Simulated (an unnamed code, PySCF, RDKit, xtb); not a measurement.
**Which structure has the formula C2HLi?**

Given the formula C2HLi and nothing else, which arrangement of the atoms is the most stable in the gas at 298.15 K, and what are its properties?

The funnel: GFN2-xTB relaxations, single points with a density functional, relaxations at r2SCAN-D4/def2-SVP, harmonic vibrations, and a last energy at a higher level. All values are calculated.

### Step 1. Candidates

All bonding patterns within simple valence rules are listed by program: one Lewis structure each, at most two rings and one unusual centre or charged pair. O–O, O–halogen and N–halogen bonds and N–N–N chains are not drawn. That gives 4 candidates.

| label | SMILES | spin |
| --- | --- | --- |
| c092 | [Li][CH]=[C] | singlet |
| c337 | [Li][CH]=[C] | triplet |
| c607 | [Li-]1[C+]=[CH]1 | singlet |
| c625 | [Li][C]#C | singlet |

Candidates are built by distance geometry, with a force field where one applies, in up to four conformers (letters a to d). 16 starts with atoms placed at random are added, to find patterns that the rules miss.

### Step 2. Search with GFN2-xTB

All 20 starts are relaxed the same way. One of them, c316 (atoms placed at random), in full:

Input file start.xyz:

```xyz
4
c316
C     -1.252190    -0.300400    -0.399900
C     -0.460300     0.685460    -1.271530
Li     0.924890     0.045310     0.743120
H     -0.255580     1.137450     0.827890
```

Run with:

```bash
$ xtb start.xyz --gfn 2 --opt
```

What it wrote, cut to the lines that bear on the results:

```text
* xtb version 6.7.1
[...]
          :  # basis functions                  13          :
[...]
          :  # electrons                        10          :
[...]
          :  Hamiltonian                  GFN2-xTB          :
[...]
          :  net charge                          0          :
          :  unpaired electrons                  0          :
[...]
   *** convergence criteria satisfied after 14 iterations ***
[...]
   *** GEOMETRY OPTIMIZATION CONVERGED AFTER 34 ITERATIONS ***
[...]
   *** convergence criteria satisfied after 3 iterations ***
[...]
         ::                     SUMMARY                     ::
         :::::::::::::::::::::::::::::::::::::::::::::::::::::
         :: total energy              -4.957612780049 Eh    ::
         :: gradient norm              0.000993947767 Eh/a0 ::
         :: HOMO-LUMO gap              4.442232803780 eV    ::
         ::.................................................::
         :: SCC energy                -5.094546207188 Eh    ::
         :: -> isotropic ES            0.025363020363 Eh    ::
         :: -> anisotropic ES          0.008672186336 Eh    ::
         :: -> anisotropic XC          0.002583833198 Eh    ::
         :: -> dispersion             -0.001080617578 Eh    ::
         :: repulsion energy           0.136933427140 Eh    ::
         :: add. restraining           0.000000000000 Eh    ::
         :: total charge               0.000000000000 e     ::
         :::::::::::::::::::::::::::::::::::::::::::::::::::::
[...]
         5        2.0000           -0.3446740              -9.3791 (HOMO)
         6                         -0.1814249              -4.9368 (LUMO)
[...]
          | TOTAL ENERGY               -4.957612780049 Eh   |
          | GRADIENT NORM               0.000993947767 Eh/α |
          | HOMO-LUMO GAP               4.442232803780 eV   |
           -------------------------------------------------
[...]
```

### Step 3. Distinct minima at GFN2-xTB

20 of the 20 relaxations converged; 18 ended on a minimum already found. 2 distinct structures remain:

| label | start | SMILES after | spin | energy (kcal/mol) | note |
| --- | --- | --- | --- | --- | --- |
| c320 | random and drawn | [Li][C]#C | singlet | 0.0 |  |
| c337a | drawn | [Li]1[C][CH]1 ‡ | triplet | 102.9 | bonds changed |

‡ marks the bonded skeleton alone, with all bonds drawn single: no Lewis structure was assigned that passes a check against the bond lengths.

GFN2-xTB has no spin polarisation, so it can't rank spin states and is rough for open shells.

### Step 4. Screening with a density functional

A choice of the minima (the low ones first, few conformers of a pattern, up to a cap) and the lowest that fell apart get a single point at r2SCAN-D4/def2-SVP on the tight-binding geometry, and one at HF/STO-3G for comparison. The lowest singlets are also tried as triplets at the same geometry (label ending in t). The first, c320:

Input file input.yaml:

```yaml
crystal:
  periodic: [false, false, false]
  atoms:
    - {symbol: C, position_ang: [-0.087153, 0.241793, -0.596110]}
    - {symbol: C, position_ang: [0.851940, -0.473761, -0.335613]}
    - {symbol: Li, position_ang: [-1.517932, 1.330775, -0.991987]}
    - {symbol: H, position_ang: [1.675435, -1.100748, -0.107681]}
basis:
  gaussian:
    orbitals: def2-SVP
hamiltonian:
  xc: r2scan
  dispersion: d4
scf:
  lower_state_search: off
```

Run with:

```bash
$ dft run input.yaml --threads 1 --pin off --max-ram 2610MiB --events-out events.jsonl --progress --plain --runs-dir runs
```

What it wrote, cut to the lines that bear on the results:

```text
Warning: RAYON_NUM_THREADS=1 ignored (pool sized by the plan → 1); use --threads N
Functional definition: r2SCAN
  name "r2SCAN"
[...]
510 factors; their error is unknown
[...]
mean field -2289.41678677 eV, -84.1345150913 hartree, gradient 7.4e-6 eV, S^2 0.000000; 0 other end points of the search recorded, 0 dependent functions left out
reference -2289.41679776 eV, -84.1345154954 hartree; 8, 8 occupied and 34, 34 virtual orbitals, 510 factors
Total energy: -2289.42625464 eV, -84.1348630293 hartree
Checks for a lower state left out: stability, starts, cluster_reference, orbital_swaps, neighbouring_geometries, increment
```

Run time: 0.7 s. Hardware: 1 thread of Arm Neoverse V2, shared host.

Relative energies in kcal/mol, each column from its lowest structure that stays in one piece:

| label | SMILES | spin | GFN2-xTB | HF/STO-3G | r2SCAN-D4/def2-SVP |
| --- | --- | --- | --- | --- | --- |
| c320 | [Li][C]#C | singlet | 0.0 | 0.0 | 0.0 |
| c337a | [Li]1[C][CH]1 ‡ | triplet | 102.9 | 67.7 | 87.7 |
| c320t | [Li][C]#C | triplet | – | – | 106.8 |

‡ marks the bonded skeleton alone, with all bonds drawn single: no Lewis structure was assigned that passes a check against the bond lengths.

(Continued in part 2 of 3.)
